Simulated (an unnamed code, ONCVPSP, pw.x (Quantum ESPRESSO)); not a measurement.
# Equation-of-state test of one ONCV potential (C (Z = 6))

- Element: C
- Generator: ONCVPSP 4.0.1.1 (patched build)
- Type: optimised norm-conserving Vanderbilt (ONCV)
- Functional: PBE
- Relativity: scalar-relativistic
- Frozen core: [He]
- Valence charge: 4
- Reference configuration: 2s2 2p2
- Partial waves: 2s: rc 1.25 bohr, ncon 4, nbas 8, qcut 6.5 1/bohr, 1 projector; 2p: rc 3.20 bohr, ncon 3, nbas 6, qcut 4.3 1/bohr, 2 projectors, debl 3 Ha; d scattering state at 0.18 Ha: rc 3.10 bohr, ncon 4, nbas 8, qcut 3.7 1/bohr, 2 projectors, debl 2.1 Ha
- Local potential: polynomial inside 0.95 bohr (lpopt 4, dvloc0 0 Ha)
- Core correction: none

Atomic tests: cutoffs needed: 17 Ha and 30 Ha (the cutoffs (Ha) at which the residual kinetic energy of the hardest occupied pseudo-wave falls to 1 and 0.1 mHa per electron); ghost test: no bound ghost flagged; no localised positive-energy state flagged; largest excitation error: +3265 meV (all-electron minus pseudo) for 2s1 2p0, out of 4 test configurations.

Crystal test: diamond C in pw.x 7.5, no spin, 13³ k-points, Fermi–Dirac smearing 0.01 Ry, cutoffs 70/280 Ry. The reference is all-electron LAPW (unnamed code) with the same functional, mesh and smearing; V0 and B0 come from Birch–Murnaghan fits to the pressures at five volumes. Errors are pseudo minus all-electron; Δ is the rms difference of the E(V) curves that follow from these fits, minima aligned, over ±6 % about the mean V0.

All-electron: a0 = 3.572 Å (V0 = 5.69 Å³/atom), B0 = 433.5 GPa.

Question: How far does the potential miss the all-electron equation of state?

Answer: converged, but broken (pressure over 100 GPa off). The pressure does not cross zero within the volumes sampled, so no fit is given. The largest radius (3.20 bohr) exceeds half the bond length (1.46 bohr), so the spheres overlap, which is one possible source of error among others. The pseudo pressure rises with volume over the whole range, a mechanical instability. A pressure error of this size marks a broken potential; the numbers have no physical meaning.

| V (Å³/atom) | P all-electron (GPa) | P pseudo (GPa) |
| --- | --- | --- |
| 5.386 | 26.82 | -613.24 |
| 5.527 | 13.67 | -592.17 |
| 5.669 | 1.97 | -569.54 |
| 5.811 | -8.43 | -545.83 |
| 5.952 | -17.68 | -521.49 |

Question: At the middle volume, how do free energy and pressure move when the wave cutoff is lowered (ecutrho kept at four times it)?

Answer:

| cutoff (Ry) | shift of F (meV/atom) | shift of P (GPa) |
| --- | --- | --- |
| 32 | +166.3 | -5.37 |
| 42 | +33.6 | -2.79 |
| 56 | +2.2 | +0.03 |

Input at the middle volume:

```
&control
  calculation='scf', prefix='x', pseudo_dir='./', outdir='./tmp', tstress=.true., disk_io='none'
/
&system
  ibrav=0, nat=2, ntyp=1, ecutwfc=70, ecutrho=280, nbnd=11,
  occupations='smearing', smearing='fd', degauss=0.01
/
&electrons
  conv_thr=1e-09, mixing_beta=0.4, electron_maxstep=70
/
ATOMIC_SPECIES
C 1.0 C.UPF
CELL_PARAMETERS angstrom
  0.00000000 1.78307175 1.78307175
  1.78307175 0.00000000 1.78307175
  1.78307175 1.78307175 0.00000000
ATOMIC_POSITIONS crystal
C 0.0000 0.0000 0.0000
C 0.2500 0.2500 0.2500
K_POINTS automatic
13 13 13 0 0 0
```

```bash
pw.x < C.scf.in > C.scf.out
```

Lines of the output:

```
Message from routine setup:
     using ibrav=0 with symmetry is DISCOURAGED, use correct ibrav instead
     lattice parameter (alat)  =       4.7652  a.u.
     unit-cell volume          =      76.5126 (a.u.)^3
     number of electrons       =         8.00
     number of Kohn-Sham states=           11
     kinetic-energy cutoff     =      70.0000  Ry
     charge density cutoff     =     280.0000  Ry
     scf convergence threshold =      1.0E-09
     Exchange-correlation= PBE
     number of k points=    84  Fermi-Dirac smearing, width (Ry)=  0.0100
     iteration #  1     ecut=    70.00 Ry     beta= 0.40
     total energy              =     -23.25717109 Ry
     estimated scf accuracy    <       0.11921858 Ry
     iteration #  2     ecut=    70.00 Ry     beta= 0.40
     total energy              =     -23.26445118 Ry
     estimated scf accuracy    <       0.03587703 Ry
     iteration #  3     ecut=    70.00 Ry     beta= 0.40
     total energy              =     -23.26772063 Ry
     estimated scf accuracy    <       0.00022038 Ry
     iteration #  4     ecut=    70.00 Ry     beta= 0.40
     c_bands:  1 eigenvalues not converged
     total energy              =     -23.26853063 Ry
     estimated scf accuracy    <       0.00003322 Ry
     iteration #  5     ecut=    70.00 Ry     beta= 0.40
     total energy              =     -23.26854236 Ry
     estimated scf accuracy    <       0.00000171 Ry
     iteration #  6     ecut=    70.00 Ry     beta= 0.40
     total energy              =     -23.26854378 Ry
     estimated scf accuracy    <       0.00000064 Ry
     iteration #  7     ecut=    70.00 Ry     beta= 0.40
     total energy              =     -23.26854389 Ry
     estimated scf accuracy    <          1.1E-09 Ry
     iteration #  8     ecut=    70.00 Ry     beta= 0.40
     total energy              =     -23.26854390 Ry
     estimated scf accuracy    <          1.8E-09 Ry
     iteration #  9     ecut=    70.00 Ry     beta= 0.40
     the Fermi energy is    13.3949 ev
!    total energy              =     -23.26854390 Ry
     estimated scf accuracy    <          1.2E-10 Ry
     smearing contrib. (-TS)   =       0.00000000 Ry
     The total energy is F=E-TS. E is the sum of the following terms:
     one-electron contribution =       7.83539973 Ry
     hartree contribution      =       1.50689561 Ry
     xc contribution           =      -7.03187292 Ry
     ewald contribution        =     -25.57896632 Ry
     convergence has been achieved in   9 iterations
          total   stress  (Ry/bohr**3)                   (kbar)     P=    -5695.36
     Message from routine punch:
     Nothing written, as per user request (disk_io='none')
```

The run at the middle volume (84 k-points, 9 iterations) took about 22 s on one core of a shared host (Neoverse-N1, 64 threads, 124 GiB, load 57).
